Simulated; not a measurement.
Scan of H₂As–Se, quartet

Starting geometry (PBE0/def2-TZVP stationary point for this spin, not checked as a minimum):

```xyz
4

As    0.0001   -0.3319    0.2674
Se    0.0001   -0.3003   -2.4275
H     0.0001    1.1822    0.3574
H    -0.0003   -0.5500    1.8027
```

From there Se2 moves along the line of the two atoms named below, all else staying in place; atoms are numbered as listed. Energies are in kJ/mol, counted from the starting geometry at the same level.

Basis cc-pVDZ. Correlated methods freeze the noble-gas cores and the filled d shells of p-block atoms. R marks a restricted (for open shells ROHF) determinant, U an unrestricted one. Active spaces: valence = (13e, 10o) chosen from the atoms' valence shells. No spin–orbit coupling is included, and no scalar relativity.

Runs in a small pair space aren't shown, since their orbitals change along the scan.

Full CI isn't at hand for all of this; UCCSDT(Q) serves as the reference, and is uncertain by about the last step of the cluster series. The frozen core follows each run's orbitals, which can shift R against U totals by a few meV for light atoms and by up to 0.1 eV past Ca.

```
distance As1-Se2 (Å)  UCCSDT(Q)  error UHF  error RCCSD  error UCCSD  error UCCSD(T)  error UCCSDT  error MRCISD+Q (valence space)
               2.145      127.5       21.6          2.9          2.9            -0.2           0.2                             2.1
               2.443       24.7       13.9          2.4          2.3             0.2           0.2                             1.2
               2.695        0.0        0.0          0.0          0.0             0.0           0.0                             0.0
               2.891       -8.2      -11.0         -2.4         -2.3            -0.6          -0.2                            -0.7
               3.286      -17.3      -25.0         -5.4         -5.4            -1.5          -0.4                            -1.8
               3.803      -21.7      -31.5         -6.6         -6.6            -1.9          -0.5                            -2.4
               4.377      -21.6      -33.7         -6.9         -6.9            -1.9          -0.5                            -2.6
               5.024      -20.6      -34.6         -7.1         -7.1            -1.9          -0.5                            -2.7
               5.783      -19.9      -35.0         -7.1         -7.1            -1.9          -0.5                            -2.8
               7.369      -19.5      -35.1         -7.1         -7.1            -1.9          -0.5                            -2.8
               9.267      -19.4      -35.1         -7.1         -7.1            -1.9          -0.5                            -2.8
```

Errors are those of relative energies. In total energy the starting point itself misses UCCSDT(Q) by: UHF 597.0, RCCSD 19.7, UCCSD 18.3, UCCSD(T) 4.3, UCCSDT 1.0, MRCISD+Q (valence space) 2.9 kJ/mol.

Spread of the error over the points with a reference, to 9.267 Å (largest less smallest): UCCSDT 0.7, UCCSD(T) 2.1, MRCISD+Q (valence space) 4.9, UCCSD 10.0, RCCSD 10.0, UHF 56.8 kJ/mol.

Going outwards, the relative energy of UCCSD first misses by more than 4.2 kJ/mol (1 kcal/mol) at 3.286 Å.

Run times: 212 timed runs behind this (inputs of 4 atoms; 2 unconverged or failed) lasted 3.4 s to 2.8 min of wall time each (median 21 s), on one thread of Arm Neoverse V2. Among them: PBE/cc-pVDZ (10 runs), 3.4 to 29 s each; PBE0/cc-pVDZ (10 runs), 5.5 to 23 s each; CCSD(T)/cc-pVDZ (22 runs), 12 to 59 s each; CCSDT(Q)/cc-pVDZ (22 runs), 44 s to 2.1 min each. Launch command: `dft run in.yaml --threads 1 --pin off --events-out ev --progress --plain --max-ram 2393MiB`. Each time covers all that its run computed. The hosts were shared, so the times are rough. The program was a development build.
